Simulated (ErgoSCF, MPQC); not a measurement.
**A workflow on SiClF (SMILES F[Si]Cl)**

We compute a series of 13 runs (BHLYP/pcseg-1, B3PW91/6-31G*, UB3PW91/6-31G*) of ClFSi. The setting varied is the sparse threshold, integration grid. 

Program for the calculation: ErgoSCF 3.8, MPQC 2.3.1.

5 further runs of the same task are left out: 1 that didn't finish, 4 set aside as unsound or not needed.

## (1) The structure to begin with

The species is SiClF (3 atoms), meant as a singlet with charge 0. SMILES: `F[Si]Cl`. The shape is that of a GFN2-xTB optimisation.

Bond lengths: F1–Si2 1.631 Å, Si2–Cl3 2.037 Å. Angles: F1–Si2–Cl3 97.3°.

## (2) The vertical excitations at BHLYP/pcseg-1 (sparse threshold 1e-06) (run 1)

Input file run.inp:

```
set_nthreads(1)
molecule_inline Angstrom
F      0.643570    -1.170880     0.217180
Si    -0.631340    -0.346450    -0.379740
Cl    -0.012230     1.517330     0.162560
EOF
scf.convergence_threshold = 1e-06
lr.max_iterations = 40
scf.output_mulliken_pop = 1
mat.sparse_threshold = 1e-06
basis = "pcseg-1"
tmpdir = "."
scf.max_number_of_iterations = 70
get_excited_state "BHandHLYP" 4
```

The basis set pcseg-1 is read from a file made from the Basis Set Exchange's data (not shown).

The run is started by

```sh
$ ergo run.inp
```

The log of the run:

```text
[...]
INDF Weighted mixed functional:
[...]
INSC Energy   1 =       -496.11784096057
[...]
INDE PURIFICATION CONVERGED after 42 iterations
[...]
INDE PURIFICATION CONVERGED after 40 iterations
[...]
INDE PURIFICATION CONVERGED after 32 iterations
[...]
INDE PURIFICATION CONVERGED after 32 iterations
[...]
INDE E(LUMO) - E(HOMO) <=          0.29732109175 =          8.09051910532 eV
[...]
INSC Energy  17 =       -849.51239967176  ( diff     -0.000000000009777 )
[...]
RESC CONVERGED after  17 iterations.
RESC FINAL ENERGY:       -849.51239967176
[...]
INSC SCF: dipole_moment_x [atomic units] =      -0.51329403
INSC SCF: dipole_moment_y [atomic units] =      -0.14127841
INSC SCF: dipole_moment_z [atomic units] =      -0.29308666
[...]
```

The script printed:

```text
Inline main molecule with 3 atoms.
Step  1: ssize:   8 |r|=     0.156584 shift=  0.184412
Step  2: ssize:  16 |r|=    0.0357814 shift=  0.172787
Step  3: ssize:  24 |r|=   0.00824463 shift=  0.172024
Step  4: ssize:  32 |r|=   0.00135674 shift=  0.171984
Step  5: ssize:  40 |r|=   0.00211116 shift=  0.254518
Step  6: ssize:  44 |r|=    0.0011124 shift=  0.254516
Step  7: ssize:  48 |r|=   0.00634205 shift=  0.281803
Step  8: ssize:  50 |r|=   0.00259971 shift=  0.281781
Step  9: ssize:  52 |r|=   0.00120098 shift=  0.281777
STATE 1 TRANSITION MOMENT:             0.420322 ENERGY             4.679879 eV
STATE 2 TRANSITION MOMENT:            0.0291401 ENERGY             6.229840 eV
STATE 3 TRANSITION MOMENT:             0.156823 ENERGY             6.925706 eV
STATE 4 TRANSITION MOMENT:            -0.313316 ENERGY             7.667534 eV
STATE 1 TRANSITION MOMENT:            0.0867354 ENERGY             4.679879 eV
STATE 2 TRANSITION MOMENT:           0.00601418 ENERGY             6.229840 eV
STATE 3 TRANSITION MOMENT:           0.00100444 ENERGY             6.925706 eV
STATE 4 TRANSITION MOMENT:              1.34141 ENERGY             7.667534 eV
STATE 1 TRANSITION MOMENT:            -0.777938 ENERGY             4.679879 eV
STATE 2 TRANSITION MOMENT:           -0.0539322 ENERGY             6.229840 eV
STATE 3 TRANSITION MOMENT:             0.084841 ENERGY             6.925706 eV
STATE 4 TRANSITION MOMENT:           -0.0197296 ENERGY             7.667534 eV
Eigenvalue  1:     0.171982377 Tran.Mom.:     0.888471392
Eigenvalue  2:     0.228942387 Tran.Mom.:    0.0615954607
Eigenvalue  3:     0.254514996 Tran.Mom.:     0.178304818
Eigenvalue  4:     0.281776659 Tran.Mom.:      1.37765386
```

It took 25 s on 1 thread of Arm Neoverse V2, shared host; peak memory 0.26 GiB.

The roots found:

```tsv
excited state	energy (eV)	strength
1	4.680	0.0905
2	6.230	0.0006
3	6.926	0.0054
4	7.668	0.3565
```

## (3) The excited states at BHLYP/pcseg-1 (sparse threshold 1e-08) (run 2)

Changes to run.inp since step 2:

```diff
@@ -9,3 +9,3 @@
 scf.output_mulliken_pop = 1
-mat.sparse_threshold = 1e-06
+mat.sparse_threshold = 1e-08
 basis = "pcseg-1"
```

The basis set pcseg-1 is read from a file made from the Basis Set Exchange's data (not shown).

The run is started by

```sh
$ ergo run.inp
```

The log of the run:

```text
[...]
INDF Weighted mixed functional:
[...]
INSC Energy   1 =       -496.11784096057
[...]
INDE PURIFICATION CONVERGED after 42 iterations
[...]
INDE PURIFICATION CONVERGED after 40 iterations
[...]
INDE PURIFICATION CONVERGED after 32 iterations
[...]
INDE PURIFICATION CONVERGED after 32 iterations
[...]
INDE E(LUMO) - E(HOMO) <=          0.29732109175 =          8.09051910532 eV
[...]
INSC Energy  17 =       -849.51239967176  ( diff     -0.000000000009777 )
[...]
RESC CONVERGED after  17 iterations.
RESC FINAL ENERGY:       -849.51239967176
[...]
INSC SCF: dipole_moment_x [atomic units] =      -0.51329403
INSC SCF: dipole_moment_y [atomic units] =      -0.14127841
INSC SCF: dipole_moment_z [atomic units] =      -0.29308666
[...]
```

The script printed:

```text
Inline main molecule with 3 atoms.
Step  1: ssize:   8 |r|=     0.156584 shift=  0.184412
Step  2: ssize:  16 |r|=    0.0357814 shift=  0.172787
Step  3: ssize:  24 |r|=   0.00824463 shift=  0.172024
Step  4: ssize:  32 |r|=   0.00135674 shift=  0.171984
Step  5: ssize:  40 |r|=   0.00211116 shift=  0.254518
Step  6: ssize:  44 |r|=    0.0011124 shift=  0.254516
Step  7: ssize:  48 |r|=   0.00634205 shift=  0.281803
Step  8: ssize:  50 |r|=   0.00259971 shift=  0.281781
Step  9: ssize:  52 |r|=   0.00120098 shift=  0.281777
STATE 1 TRANSITION MOMENT:             0.420322 ENERGY             4.679879 eV
STATE 2 TRANSITION MOMENT:            0.0291401 ENERGY             6.229840 eV
STATE 3 TRANSITION MOMENT:             0.156823 ENERGY             6.925706 eV
STATE 4 TRANSITION MOMENT:            -0.313316 ENERGY             7.667534 eV
STATE 1 TRANSITION MOMENT:            0.0867354 ENERGY             4.679879 eV
STATE 2 TRANSITION MOMENT:           0.00601418 ENERGY             6.229840 eV
STATE 3 TRANSITION MOMENT:           0.00100444 ENERGY             6.925706 eV
STATE 4 TRANSITION MOMENT:              1.34141 ENERGY             7.667534 eV
STATE 1 TRANSITION MOMENT:            -0.777938 ENERGY             4.679879 eV
STATE 2 TRANSITION MOMENT:           -0.0539322 ENERGY             6.229840 eV
STATE 3 TRANSITION MOMENT:             0.084841 ENERGY             6.925706 eV
STATE 4 TRANSITION MOMENT:           -0.0197296 ENERGY             7.667534 eV
Eigenvalue  1:     0.171982377 Tran.Mom.:     0.888471392
Eigenvalue  2:     0.228942387 Tran.Mom.:    0.0615954607
Eigenvalue  3:     0.254514996 Tran.Mom.:     0.178304818
Eigenvalue  4:     0.281776659 Tran.Mom.:      1.37765386
```

Wall time 26 s (1 thread of Arm Neoverse V2, shared host); peak memory 0.26 GiB.

The roots found:

```tsv
excited state	energy (eV)	strength
1	4.680	0.0905
2	6.230	0.0006
3	6.926	0.0054
4	7.668	0.3565
```

Runs 3 to 7 aren't shown in full; the table further down has their settings and results.

## (4) A single-point energy at B3PW91/6-31G(d) (spherical functions) (run 8)

Input file job.in:

```
% ClFSi
molecule<Molecule>: (
  symmetry = c1
  unit = bohr
  { atoms geometry } = {
    F  [ 1.21617104  -2.21264252   0.41041072 ]
    Si [ -1.19305969  -0.65469562  -0.71760460 ]
    Cl [ -0.02311135   2.86733814   0.30719388 ]
  }
)
basis<GaussianBasisSet>: (
  name = "6-31G*"
  molecule = $:molecule
  basisdir = "."
  puream = yes
)
mpqc: (
  checkpoint = no
  savestate = no
  restart = no
  do_energy = yes
  do_gradient = no
  optimize = no
  mole<CLKS>: (
    molecule = $:molecule
    basis = $:basis
    total_charge = 0
    memory = 1000000000
    print_evals = yes
    print_npa = yes
    maxiter = 70
    value_accuracy = 1e-08
    functional<StdDenFunctional>: ( name = "B3PW91" )
    integrator<RadialAngularIntegrator>: ( grid = fine )
    guess_wavefunction<CLHF>: (
      molecule = $:molecule
      total_charge = 0
      memory = 1000000000
      value_accuracy = 1e-3
      basis<GaussianBasisSet>: (
        name = "STO-2G"
        molecule = $:molecule
      )
    )
  )
)
```

The basis set 6-31G* is read from a file made from the Basis Set Exchange's data (not shown).

The run is started by

```sh
$ mpqc job.in > job.out
```

The log of the run:

```text
MPQC: Massively Parallel Quantum Chemistry
[...]
      CLSCF::init: total charge = 0
[...]
      nbasis = 23
[...]
      iter     1 energy = -813.6385859492 delta = 5.52603e-01
[...]
  Integrated electron density error = 0.000068551958
  iter     1 energy = -848.6288485274 delta = 2.36104e-01
  Integrated electron density error = -0.000134792856
  iter     2 energy = -849.4207542906 delta = 7.68521e-02
[...]
  Integrated electron density error = -0.000003682211
  iter    10 energy = -849.4524463734 delta = 1.20328e-06
  Integrated electron density error = -0.000003682135
  iter    11 energy = -849.4524463733 delta = 2.84987e-07
  Integrated electron density error = -0.000003682132
  iter    12 energy = -849.4524463733 delta = 6.16613e-08
  Integrated electron density error = -0.000003682131
  iter    13 energy = -849.4524463733 delta = 1.53689e-08
[...]
  LUMO is    21   A =  -0.097418
  total scf energy = -849.4524463733
Value of the MolecularEnergy: -849.4524463733
[...]
        symmetry = c1
[...]
```

It took 4.8 s on 1 thread of Arm Neoverse V2, shared host; peak memory 0.093 GiB.

Runs 9 to 12 aren't shown in full; the table further down has their settings and results.

## (5) The doublet cation: the energy at UB3PW91/6-31G(d) (spherical functions) (run 13)

Changes to job.in since step 4:

```diff
@@ -23,6 +23,7 @@
   optimize = no
-  mole<CLKS>: (
+  mole<UKS>: (
     molecule = $:molecule
     basis = $:basis
-    total_charge = 0
+    total_charge = 1
+    multiplicity = 2
     memory = 1000000000
@@ -33,6 +34,7 @@
     functional<StdDenFunctional>: ( name = "B3PW91" )
-    integrator<RadialAngularIntegrator>: ( grid = fine )
-    guess_wavefunction<CLHF>: (
+    integrator<RadialAngularIntegrator>: ( grid = ultrafine )
+    guess_wavefunction<UHF>: (
       molecule = $:molecule
-      total_charge = 0
+      total_charge = 1
+      multiplicity = 2
       memory = 1000000000
```

The basis set 6-31G* is read from a file made from the Basis Set Exchange's data (not shown).

The run is started by

```sh
$ mpqc job.in > job.out
```

The log of the run:

```text
MPQC: Massively Parallel Quantum Chemistry
                                   Version 2.3.1

  Using IntegralV3 by default for molecular integrals evaluation

      USCF::init: total charge = 1

      alpha = [ 20 ]
      beta  = [ 19 ]

  USCF::init: total charge = 1

  alpha = [ 20 ]
  beta  = [ 19 ]

  Molecular formula ClFSi

[... 36 lines left out ...]
      iter     8 energy = -814.5405542774 delta = 1.56328e-03
[... 30 lines left out ...]
  Integrated electron density error = -0.000146989592
[... 10 lines left out ...]
  iter     9 energy = -848.9101212880 delta = 3.47551e-04
[... 11 lines left out ...]
  Integrated electron density error = -0.000000078629
[... 1 line left out ...]
  Integrated electron density error = -0.000000078629
[... 1 line left out ...]
  Integrated electron density error = -0.000000078630
[... 1 line left out ...]
  Integrated electron density error = -0.000000078629
[... 1 line left out ...]
  Integrated electron density error = -0.000000078628
[... 1 line left out ...]
  Integrated electron density error = -0.000000078629
  iter    70 energy = -849.0673693933 delta = 1.56978e-08
[... 1 line left out ...]
  <S^2>exact = 0.750000
  <S^2>      = 0.754770

  total scf energy = -849.0673693933
ERROR: SC EXCEPTION RAISED:
terminate called after throwing an instance of 'sc::ToleranceExceeded'
```

It took 92 s on 1 thread of Arm Neoverse V2, shared host; peak memory 0.25 GiB.

No converged result was reached.

## (6) Overview of the runs

```tsv
run	level	sparse threshold	integration grid	partner	energy (Eh)	wall time
1	BHLYP/pcseg-1 (sparse threshold 1e-06)	1e-06	Turbo	base	-849.512400	25 s
2	BHLYP/pcseg-1 (sparse threshold 1e-08)	1e-08	Turbo	base	-849.512400	26 s
3	BHLYP/pcseg-1 (sparse threshold 1e-10)	1e-10	Turbo	base	-849.512400	26 s
4	B3PW91/6-31G* (spherical functions)	–	coarse	base	-849.452322	3.3 s
5	UB3PW91/6-31G* (spherical functions)	–	coarse	cation	-849.067219	15 s
6	B3PW91/6-31G* (spherical functions)	–	medium	base	-849.452354	3.6 s
7	UB3PW91/6-31G* (spherical functions)	–	medium	cation	-849.067265	23 s
8	B3PW91/6-31G* (spherical functions)	–	fine	base	-849.452446	4.8 s
9	UB3PW91/6-31G* (spherical functions)	–	fine	cation	-849.067359	29 s
10	B3PW91/6-31G* (spherical functions)	–	xfine	base	-849.452457	6.9 s
11	UB3PW91/6-31G* (spherical functions)	–	xfine	cation	not converged	50 s
12	B3PW91/6-31G* (spherical functions)	–	ultrafine	base	-849.452455	12 s
13	UB3PW91/6-31G* (spherical functions)	–	ultrafine	cation	not converged	92 s
```

Convergence of the total energy of singlet SiClF with the integration grid, against the last point:

```tsv
integration grid	from the last (mEh)	wall time
coarse	+0.134	3.3 s
medium	+0.101	3.6 s
fine	+0.009	4.8 s
xfine	-0.001	6.9 s
ultrafine	+0.000	12 s
```

Convergence of the HOMO energy of singlet SiClF with the integration grid, against the last point:

```tsv
integration grid	from the last (eV)	wall time
coarse	-0.0004	3.3 s
medium	-0.0000	3.6 s
fine	-0.0000	4.8 s
xfine	+0.0000	6.9 s
ultrafine	+0.0000	12 s
```

## (7) Outcome

| quantity | value |
| --- | --- |
| run 12, B3PW91/6-31G*: total energy | -849.45246 Eh |
| run 12, B3PW91/6-31G*: HOMO energy | -7.83 eV |
| run 12, B3PW91/6-31G*: LUMO energy | -2.65 eV |
| run 12, B3PW91/6-31G*: HOMO–LUMO gap | 5.17 eV |
| vertical ionisation energy (to the doublet cation) (run 4, integration grid coarse) | 10.479 eV |
| vertical ionisation energy (to the doublet cation) (run 6, integration grid medium) | 10.479 eV |
| vertical ionisation energy (to the doublet cation) (run 8, integration grid fine) | 10.479 eV |

**Reading.** For the total energy of singlet SiClF to stay within 0.1 mEh of the last point, fine is the first point of the series from which all later ones do (4.8 s against 12 s). Totals of different functionals can't be ranked against each other. All runs together took 5.3 min, the longest 92 s. 2 of the 13 runs did not end normally.
